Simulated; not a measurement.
System: CH$_{7}$AlN$_{2}$, net charge 0, singlet state. 
Structure (B3LYP-D3(BJ)/def2-TZVP minimum search):
SMILES: [CH3][Al]([NH2])[NH2]
```xyz
11

C     -1.5187    -1.1664    -0.1504
Al     0.0249     0.0196    -0.0019
N     -0.1905     1.7686     0.2264
N      1.6786    -0.6260    -0.0767
H     -1.3008    -2.0426    -0.7661
H     -2.3807    -0.6592    -0.5910
H     -1.8307    -1.5342     0.8314
H     -1.0877     2.2245     0.2750
H      0.5457     2.4486     0.3298
H      1.8979    -1.6005    -0.2091
H      2.5286    -0.0917     0.0083
```


Wanted: enthalpy of formation at 298 K (from the atomisation energy, B3LYP-D3(BJ)/def2-TZVP harmonic zero-point and thermal terms from the program, and the atoms' enthalpies of formation in the G2/97 table; no spin-orbit terms, and no core term in the frozen-core levels), in eV. Cores are frozen in the correlated levels unless marked. Open shells are spin-unrestricted. No spin-orbit coupling. Non-relativistic unless marked X2C. The coupled-cluster limit lacks core correlation, which all-electron functionals hold. CBS(X,Y): correlation extrapolated as X^-3; Hartree-Fock from the larger set.

```
level                      program  enthalpy of formation at 298 K (eV)
------------------  --------------  -----------------------------------
HF/6-31G                   unnamed                                11.96
BLYP-D4/def2-TZVPD  unnamed + dftd4                                -2.10
PBE0/STO-3G                unnamed                                -9.00
PBE0/def2-TZVP             unnamed                                -1.58
```

Problem. What does CCSD(T)/CBS(aug-cc-pV(T+d)Z,aug-cc-pV(Q+d)Z) give?

Solution. -2.09 eV, so PBE0/def2-TZVP differs from it by 0.51 eV.
